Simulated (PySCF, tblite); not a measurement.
# C3H3ClS: changes of charge, electronic excitations, EPR parameters, part 2 of 3

tblite 0.8.0 and PySCF 2.14.0. Atoms count from 0. The steps go on from the part before.

### Step 8. Single point (C₃H₃ClS): M06-2X/ma-def2-TZVP

Geometry: GFN2-xTB, that of another charge or spin state.

Job settings and geometry (Å):

```
{"job": {"kind": "sp", "xc": "M06-2X", "basis": "ma-def2-TZVP", "grid": 3}, "charge": 0, "multiplicity": 1}
C     -0.958910    -0.297631     0.087919
C      0.291880     0.474744    -0.045927
Cl     0.224905     2.177986    -0.061599
C      1.496857    -0.107842    -0.159280
S      2.869307    -0.775370    -0.289493
H     -1.472217    -0.021528     1.012050
H     -0.773032    -1.368313     0.083959
H     -1.642561    -0.044395    -0.725892
```

Standard output:

```text
coarse grid: 35592 points
cycle   1  E = -974.4153988795  dE =  8.821e-01  |g| = 3.188e-01  |ddm| = 2.581e+00
cycle   2  E = -974.3985870905  dE =  1.681e-02  |g| = 4.289e-01  |ddm| = 7.701e-01
cycle   3  E = -974.4437854828  dE = -4.520e-02  |g| = 6.737e-02  |ddm| = 3.760e-01
cycle   4  E = -974.4449351744  dE = -1.150e-03  |g| = 2.931e-02  |ddm| = 1.166e-01
cycle   5  E = -974.4451684079  dE = -2.332e-04  |g| = 3.803e-03  |ddm| = 3.897e-02
cycle   6  E = -974.4451757750  dE = -7.367e-06  |g| = 1.846e-03  |ddm| = 1.095e-02
final grid: 109544 points
cycle   7  E = -974.4463043130  dE = -1.020e-05  |g| = 3.442e-03  |ddm| = 3.838e-02
cycle   8  E = -974.4463035466  dE =  7.664e-07  |g| = 3.562e-03  |ddm| = 9.509e-03
cycle   9  E = -974.4463063248  dE = -2.778e-06  |g| = 9.114e-04  |ddm| = 5.930e-03
cycle  10  E = -974.4463065439  dE = -2.191e-07  |g| = 1.728e-04  |ddm| = 9.176e-04
cycle  11  E = -974.4463065527  dE = -8.791e-09  |g| = 1.160e-04  |ddm| = 3.824e-04
cycle  12  E = -974.4463065577  dE = -4.972e-09  |g| = 3.821e-05  |ddm| = 2.385e-04
converged SCF energy = -974.4463065577
```

Wall time 31 s (1 thread of Arm Neoverse N1, shared host).

### Step 9. Single point (C₃H₃ClS+ (doublet), C[C](Cl)C#[S+]): M06-2X/ma-def2-TZVP

Geometry: GFN2-xTB.

Settings changed since step 8:

```diff
@@ -1,2 +1,2 @@
-{"job": {"kind": "sp", "xc": "M06-2X", "basis": "ma-def2-TZVP", "grid": 3}, "charge": 0, "multiplicity": 1}
+{"job": {"kind": "sp", "xc": "M06-2X", "basis": "ma-def2-TZVP", "grid": 3}, "charge": 1, "multiplicity": 2}
 C     -0.958910    -0.297631     0.087919
```

Standard output:

```text
final grid: 109544 points
cycle   1  E = -974.1187668722  dE = -8.315e-03  |g| = 2.059e-01  |ddm| = 6.060e-01
cycle   2  E = -974.0899726516  dE =  2.879e-02  |g| = 3.092e-01  |ddm| = 4.159e-01
cycle   3  E = -974.1397269950  dE = -4.975e-02  |g| = 4.709e-02  |ddm| = 2.368e-01
cycle   4  E = -974.1408123295  dE = -1.085e-03  |g| = 9.994e-03  |ddm| = 5.048e-02
cycle   5  E = -974.1408791247  dE = -6.680e-05  |g| = 4.235e-03  |ddm| = 1.530e-02
cycle   6  E = -974.1409048438  dE = -2.572e-05  |g| = 2.026e-03  |ddm| = 1.040e-02
cycle   7  E = -974.1409140029  dE = -9.159e-06  |g| = 1.059e-03  |ddm| = 5.935e-03
cycle   8  E = -974.1409185412  dE = -4.538e-06  |g| = 5.303e-04  |ddm| = 4.781e-03
cycle   9  E = -974.1409197990  dE = -1.258e-06  |g| = 2.438e-04  |ddm| = 2.809e-03
cycle  10  E = -974.1409200691  dE = -2.702e-07  |g| = 1.121e-04  |ddm| = 1.303e-03
cycle  11  E = -974.1409201290  dE = -5.982e-08  |g| = 6.434e-05  |ddm| = 6.873e-04
cycle  12  E = -974.1409201405  dE = -1.158e-08  |g| = 2.786e-05  |ddm| = 3.197e-04
cycle  13  E = -974.1409201418  dE = -1.298e-09  |g| = 2.144e-05  |ddm| = 1.091e-04
converged SCF energy = -974.1409201418
```

Wall time 82 s (1 thread of Arm Neoverse N1, shared host).

### Step 10. Single point (C₃H₃ClS): M06-2X/ma-def2-TZVP in dichloromethane

Geometry: GFN2-xTB.

Job settings and geometry (Å):

```
{"job": {"kind": "sp", "xc": "M06-2X", "basis": "ma-def2-TZVP", "grid": 3, "solvent": "dichloromethane"}, "charge": 0, "multiplicity": 1}
C     -0.984490    -0.299147     0.098232
C      0.314042     0.426729    -0.043297
Cl     0.213306     2.179156    -0.057154
C      1.493406    -0.111276    -0.156585
S      2.908505    -0.749760    -0.291512
H     -1.471015    -0.012318     1.029249
H     -0.809584    -1.371654     0.100128
H     -1.646056    -0.042904    -0.728193
```

Standard output:

```text
final grid: 109544 points
cycle   1  E = -974.4512777401  dE = -2.634e-04  |g| = 8.980e-03  |ddm| = 2.813e-01
cycle   2  E = -974.4512888288  dE = -1.109e-05  |g| = 8.340e-03  |ddm| = 5.036e-02
cycle   3  E = -974.4513050208  dE = -1.619e-05  |g| = 2.025e-03  |ddm| = 1.253e-02
cycle   4  E = -974.4513061099  dE = -1.089e-06  |g| = 5.920e-04  |ddm| = 6.239e-03
cycle   5  E = -974.4513062439  dE = -1.340e-07  |g| = 2.278e-04  |ddm| = 2.838e-03
cycle   6  E = -974.4513062566  dE = -1.261e-08  |g| = 8.584e-05  |ddm| = 4.809e-04
cycle   7  E = -974.4513062583  dE = -1.796e-09  |g| = 2.506e-05  |ddm| = 1.345e-04
converged SCF energy = -974.4513062583
```

It took 26 s on 1 thread of Arm Neoverse N1, shared host.

### Step 11. Single point (C3H3ClS+ (doublet), C[C](Cl)C#[S+]): M06-2X/ma-def2-TZVP in dichloromethane

Geometry: GFN2-xTB.

Job settings and geometry (Å):

```
{"job": {"kind": "sp", "xc": "M06-2X", "basis": "ma-def2-TZVP", "grid": 3, "solvent": "dichloromethane"}, "charge": 1, "multiplicity": 2}
C     -0.958910    -0.297631     0.087919
C      0.291880     0.474744    -0.045927
Cl     0.224905     2.177986    -0.061599
C      1.496857    -0.107842    -0.159280
S      2.869307    -0.775370    -0.289493
H     -1.472217    -0.021528     1.012050
H     -0.773032    -1.368313     0.083959
H     -1.642561    -0.044395    -0.725892
```

Standard output:

```text
final grid: 109544 points
cycle   1  E = -974.2192309234  dE = -3.932e-04  |g| = 1.919e-02  |ddm| = 1.833e-01
cycle   2  E = -974.2190660788  dE =  1.648e-04  |g| = 2.689e-02  |ddm| = 5.621e-02
cycle   3  E = -974.2194348502  dE = -3.688e-04  |g| = 3.422e-03  |ddm| = 2.044e-02
cycle   4  E = -974.2194424823  dE = -7.632e-06  |g| = 1.264e-03  |ddm| = 5.974e-03
cycle   5  E = -974.2194446932  dE = -2.211e-06  |g| = 6.258e-04  |ddm| = 3.950e-03
cycle   6  E = -974.2194455078  dE = -8.147e-07  |g| = 3.094e-04  |ddm| = 2.163e-03
cycle   7  E = -974.2194457392  dE = -2.314e-07  |g| = 1.403e-04  |ddm| = 1.223e-03
cycle   8  E = -974.2194457918  dE = -5.264e-08  |g| = 5.019e-05  |ddm| = 8.239e-04
cycle   9  E = -974.2194458008  dE = -8.916e-09  |g| = 3.058e-05  |ddm| = 1.780e-04
converged SCF energy = -974.2194458008
```

Run time: 55 s. Hardware: 1 thread of Arm Neoverse N1, shared host.

### Step 12. Single point (C₃H₃ClS− (doublet)): M06-2X/ma-def2-TZVP

Geometry: GFN2-xTB, that of another charge or spin state.

Job settings and geometry (Å):

```
{"job": {"kind": "sp", "xc": "M06-2X", "basis": "ma-def2-TZVP", "grid": 3}, "charge": -1, "multiplicity": 2}
C     -0.984490    -0.299147     0.098232
C      0.314042     0.426729    -0.043297
Cl     0.213306     2.179156    -0.057154
C      1.493406    -0.111276    -0.156585
S      2.908505    -0.749760    -0.291512
H     -1.471015    -0.012318     1.029249
H     -0.809584    -1.371654     0.100128
H     -1.646056    -0.042904    -0.728193
```

Standard output:

```text
final grid: 109544 points
cycle   1  E = -974.4305293695  dE =  1.059e-02  |g| = 2.890e-01  |ddm| = 1.689e+02
cycle   2  E = -974.3902609596  dE =  4.027e-02  |g| = 4.247e-01  |ddm| = 1.556e+02
cycle   3  E = -974.4811155802  dE = -9.085e-02  |g| = 3.867e-02  |ddm| = 1.000e+01
cycle   4  E = -974.4819807297  dE = -8.651e-04  |g| = 1.186e-02  |ddm| = 4.025e+00
cycle   5  E = -974.4821408996  dE = -1.602e-04  |g| = 3.892e-03  |ddm| = 6.272e+00
cycle   6  E = -974.4821714634  dE = -3.056e-05  |g| = 2.098e-03  |ddm| = 2.954e+00
cycle   7  E = -974.4821830999  dE = -1.164e-05  |g| = 1.157e-03  |ddm| = 1.670e+00
cycle   8  E = -974.4821858018  dE = -2.702e-06  |g| = 7.361e-04  |ddm| = 5.056e-01
cycle   9  E = -974.4821865059  dE = -7.041e-07  |g| = 2.433e-04  |ddm| = 2.873e-02
cycle  10  E = -974.4821866635  dE = -1.576e-07  |g| = 9.920e-05  |ddm| = 8.604e-02
cycle  11  E = -974.4821866879  dE = -2.441e-08  |g| = 3.797e-05  |ddm| = 5.057e-02
cycle  12  E = -974.4821866915  dE = -3.531e-09  |g| = 1.742e-05  |ddm| = 2.228e-02
converged SCF energy = -974.4821866915
```

Wall time 70 s (1 thread of Arm Neoverse N1, shared host).

### Step 13. Geometry optimisation with GFN2-xTB

This step treats C₃H₃ClS− (doublet), labelled `C[C]=C=S.[Cl-]` (the label fixes atoms and charge, not where charge and spin sit).

Job settings and geometry (Å):

```
{"job": {"kind": "relax", "xc": "GFN2-xTB", "basis": "xTB"}, "charge": -1, "multiplicity": 2}
C     -0.968200    -0.305300     0.093000
C      0.303300     0.435400    -0.066300
Cl     0.230800     2.171500    -0.054000
C      1.490900    -0.096700    -0.177200
S      2.905300    -0.753600    -0.280200
H     -1.482000    -0.014000     1.020500
H     -0.809200    -1.365800     0.089100
H     -1.634600    -0.033900    -0.723200
```

Standard output:

```text
step      E/eV     max force
  0    -432.36457    3.275
  1    -432.44860    6.303
  2    -432.66710    1.456
  3    -432.77259    1.214
  4    -432.86556    0.814
  5    -432.88908    0.432
  6    -432.89891    0.421
  7    -432.91243    0.448
  8    -432.92510    0.477
  9    -432.93559    0.296
 10    -432.94507    0.282
 11    -432.95617    0.499
 12    -432.96941    0.600
 13    -432.98284    0.487
 14    -432.99362    0.248
 15    -433.00020    0.203
 16    -433.00310    0.185
 17    -433.00464    0.128
 18    -433.00572    0.082
 19    -433.00668    0.085
 20    -433.00773    0.129
 21    -433.00867    0.113
 22    -433.00931    0.062
 23    -433.00978    0.082
 24    -433.01033    0.088
 25    -433.01100    0.095
 26    -433.01146    0.066
 27    -433.01161    0.029
 28    -433.01164    0.025
 29    -433.01167    0.029
 30    -433.01172    0.032
 31    -433.01176    0.026
 32    -433.01178    0.008
```

Relaxation path:

| step | energy from step 0 (eV) | largest force (eV/Å) |
| --- | --- | --- |
| 0 | 0.0000 | 3.2755 |
| 1 | -0.0840 | 6.3032 |
| 2 | -0.3025 | 1.4563 |
| 3 | -0.4080 | 1.2144 |
| 4 | -0.5010 | 0.8139 |
| 5 | -0.5245 | 0.4324 |
| 6 | -0.5343 | 0.4212 |
| 7 | -0.5479 | 0.4476 |
| 8 | -0.5605 | 0.4775 |
| 9 | -0.5710 | 0.2960 |
| 10 | -0.5805 | 0.2818 |
| 11 | -0.5916 | 0.4988 |
| 12 | -0.6048 | 0.5999 |
| 13 | -0.6183 | 0.4867 |
| 14 | -0.6291 | 0.2475 |
| 15 | -0.6356 | 0.2027 |
| 16 | -0.6385 | 0.1852 |
| 17 | -0.6401 | 0.1277 |
| 18 | -0.6411 | 0.0824 |
| 19 | -0.6421 | 0.0848 |
| 20 | -0.6432 | 0.1291 |
| 21 | -0.6441 | 0.1135 |
| 22 | -0.6447 | 0.0624 |
| 23 | -0.6452 | 0.0817 |
| 24 | -0.6458 | 0.0878 |
| 25 | -0.6464 | 0.0947 |
| 26 | -0.6469 | 0.0661 |
| 27 | -0.6470 | 0.0295 |
| 28 | -0.6471 | 0.0249 |
| 29 | -0.6471 | 0.0287 |
| 30 | -0.6472 | 0.0320 |
| 31 | -0.6472 | 0.0264 |
| 32 | -0.6472 | 0.0082 |

Distances of close pairs at the start and the end, largest changes first:

| bond | before (Å) | after (Å) | change (Å) |
| --- | --- | --- | --- |
| C1–Cl2 | 1.738 | 2.233 | +0.496 |
| C1–C3 | 1.306 | 1.243 | -0.063 |
| C3–S4 | 1.563 | 1.620 | +0.058 |
| C0–H6 | 1.072 | 1.094 | +0.021 |
| C0–C1 | 1.480 | 1.465 | -0.015 |
| C0–H5 | 1.100 | 1.091 | -0.009 |
| C0–H7 | 1.088 | 1.091 | +0.003 |

The final coordinates are the input of the step that follows.

### Step 14. Infrared spectrum with GFN2-xTB

Job settings and geometry (Å):

```
{"job": {"kind": "ir", "xc": "GFN2-xTB", "basis": "xTB"}, "charge": -1, "multiplicity": 2}
C     -1.030384    -0.311051     0.094621
C      0.374166     0.080169    -0.049532
Cl     0.154878     2.302739    -0.052440
C      1.554943    -0.290447    -0.164160
S      3.152991    -0.508261    -0.321373
H     -1.446595     0.095123     1.017534
H     -1.103681    -1.402075     0.116728
H     -1.620088     0.071453    -0.739641
```

Standard output:

```text
mode    cm-1     km/mol
  1     105.0      2.18
  2     130.8      0.10
  3     207.9      0.07
  4     214.7     94.24
  5     233.5      4.63
  6     266.4      3.27
  7     344.5      7.80
  8     676.8     37.17
  9    1034.3     52.67
 10    1038.8      2.47
 11    1140.8     36.74
 12    1383.4      0.59
 13    1460.4      1.60
 14    1485.3      0.34
 15    2060.4     15.46
 16    2945.3     79.33
 17    2969.2     32.62
 18    2987.8     37.79
ZPE 123.726  H(298)-E 144.294  G(298)-E 38.862 kJ/mol  S 353.62 J/(mol K)
```

Which atoms move in the most intense modes:

```
cm⁻¹  km/mol                               atoms
 215    94.2          Cl2 43 %, C1 41 %, C0 11 %
 677    37.2           S4 41 %, C0 29 %, C1 17 %
1034    52.7  H6 48 %, C0 20 %, H7 12 %, H5 12 %
1141    36.7           C3 31 %, C1 29 %, C0 21 %
2060    15.5                    C3 50 %, C1 48 %
2945    79.3                             H6 92 %
2969    32.6                    H7 47 %, H5 44 %
2988    37.8                    H5 49 %, H7 46 %
```

### Step 15. Single point (C₃H₃ClS): M06-2X/ma-def2-TZVP

Geometry: GFN2-xTB, that of another charge or spin state.

Settings changed since step 14:

```diff
@@ -1,2 +1,2 @@
-{"job": {"kind": "ir", "xc": "GFN2-xTB", "basis": "xTB"}, "charge": -1, "multiplicity": 2}
+{"job": {"kind": "sp", "xc": "M06-2X", "basis": "ma-def2-TZVP", "grid": 3}, "charge": 0, "multiplicity": 1}
 C     -1.030384    -0.311051     0.094621
```

Standard output:

```text
coarse grid: 35592 points
cycle   1  E = -974.3317666626  dE =  5.877e-01  |g| = 4.094e-01  |ddm| = 2.996e+00
cycle   2  E = -974.2588908842  dE =  7.288e-02  |g| = 6.933e-01  |ddm| = 3.496e+00
cycle   3  E = -974.3920379728  dE = -1.331e-01  |g| = 5.063e-02  |ddm| = 2.140e+00
cycle   4  E = -974.3920372216  dE =  7.511e-07  |g| = 5.360e-02  |ddm| = 4.307e-01
cycle   5  E = -974.3928959573  dE = -8.587e-04  |g| = 8.687e-03  |ddm| = 9.181e-02
cycle   6  E = -974.3929233516  dE = -2.739e-05  |g| = 2.976e-03  |ddm| = 5.066e-02
cycle   7  E = -974.3929260131  dE = -2.661e-06  |g| = 1.232e-03  |ddm| = 2.053e-02
final grid: 109544 points
cycle   8  E = -974.3939235139  dE = -7.726e-06  |g| = 3.557e-03  |ddm| = 7.345e-02
cycle   9  E = -974.3939211667  dE =  2.347e-06  |g| = 4.505e-03  |ddm| = 1.273e-02
cycle  10  E = -974.3939259596  dE = -4.793e-06  |g| = 7.199e-04  |ddm| = 1.138e-02
cycle  11  E = -974.3939260947  dE = -1.350e-07  |g| = 2.859e-04  |ddm| = 1.661e-03
cycle  12  E = -974.3939261177  dE = -2.304e-08  |g| = 8.963e-05  |ddm| = 9.414e-04
cycle  13  E = -974.3939261218  dE = -4.143e-09  |g| = 2.656e-05  |ddm| = 8.259e-04
converged SCF energy = -974.3939261218
```

Wall time 30 s (1 thread of Arm Neoverse N1, shared host).

### Step 16. Single point (C3H3ClS− (doublet), C[C]=C=S.[Cl-]): M06-2X/ma-def2-TZVP

Geometry: GFN2-xTB.

Settings changed since step 15:

```diff
@@ -1,2 +1,2 @@
-{"job": {"kind": "sp", "xc": "M06-2X", "basis": "ma-def2-TZVP", "grid": 3}, "charge": 0, "multiplicity": 1}
+{"job": {"kind": "sp", "xc": "M06-2X", "basis": "ma-def2-TZVP", "grid": 3}, "charge": -1, "multiplicity": 2}
 C     -1.030384    -0.311051     0.094621
```

Standard output:

```text
final grid: 109544 points
cycle   1  E = -974.4740703104  dE = -8.749e-03  |g| = 2.034e-01  |ddm| = 1.958e+01
cycle   2  E = -974.4599616619  dE =  1.411e-02  |g| = 2.619e-01  |ddm| = 1.788e+01
cycle   3  E = -974.4967620292  dE = -3.680e-02  |g| = 3.790e-02  |ddm| = 3.200e+00
cycle   4  E = -974.4974604982  dE = -6.985e-04  |g| = 5.813e-03  |ddm| = 1.966e-01
cycle   5  E = -974.4974752486  dE = -1.475e-05  |g| = 4.634e-03  |ddm| = 3.496e-01
cycle   6  E = -974.4974872064  dE = -1.196e-05  |g| = 1.105e-03  |ddm| = 1.569e-01
cycle   7  E = -974.4974885140  dE = -1.308e-06  |g| = 3.753e-04  |ddm| = 8.756e-02
cycle   8  E = -974.4974887430  dE = -2.290e-07  |g| = 1.553e-04  |ddm| = 2.402e-02
cycle   9  E = -974.4974887921  dE = -4.914e-08  |g| = 8.212e-05  |ddm| = 1.769e-03
cycle  10  E = -974.4974888033  dE = -1.123e-08  |g| = 3.687e-05  |ddm| = 2.488e-03
cycle  11  E = -974.4974888056  dE = -2.273e-09  |g| = 1.368e-05  |ddm| = 1.005e-03
converged SCF energy = -974.4974888056
```

Wall time 68 s (1 thread of Arm Neoverse N1, shared host).

[end of part 2 of 3]
